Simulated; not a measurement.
in.yaml

```yaml
crystal:
  periodic: [false, false, false]
  atoms:
    - {symbol: Al, position_ang: [0.000000, -0.050236, 1.239922]}
    - {symbol: Cl, position_ang: [0.000000, -0.006816, -0.956330]}
    - {symbol: H, position_ang: [0.000000, 1.584516, 0.446218]}
basis:
  gaussian: {orbitals: 6-31G}
total_charge: 1
magnetization: {spin_polarized: true, initial_magnetization: 2}
hamiltonian: {xc: {name: B3LYP}}
```

```sh
$ dft run in.yaml --threads 1 --pin off --events-out ev --progress --plain --max-ram 4096MiB --backend cpu
```

Task: Roughly how long does this take on 1 thread of AMD EPYC 7R13, shared host, and how much host memory?

Result: 0.79 s wall and 0.11 GiB.

```
310 factors; integrals over basis functions are off by at most 1.4e-4 eV
mean field evaluation 1: about -19119.0022 eV, gradient 2.6e1 eV
mean field evaluation 2: about -19078.4719 eV, gradient 7.0e1 eV
mean field evaluation 4: about -19124.4603 eV, gradient 1.8e0 eV
mean field evaluation 8: about -19124.5170 eV, gradient 6.3e-2 eV
mean field evaluation 16: about -19124.5170 eV, gradient 1.9e-4 eV
mean field -19124.51704568 eV, -702.8130383655 hartree, gradient 6.6e-6 eV, S^2 2.005691; 0 other end points of the search recorded, 0 dependent functions left out
reference -19124.51724315 eV, -702.8130456222 hartree; 16, 14 occupied and 12, 14 virtual orbitals, 310 factors
Total energy: -19124.51724315 eV, -702.8130456222 hartree
```
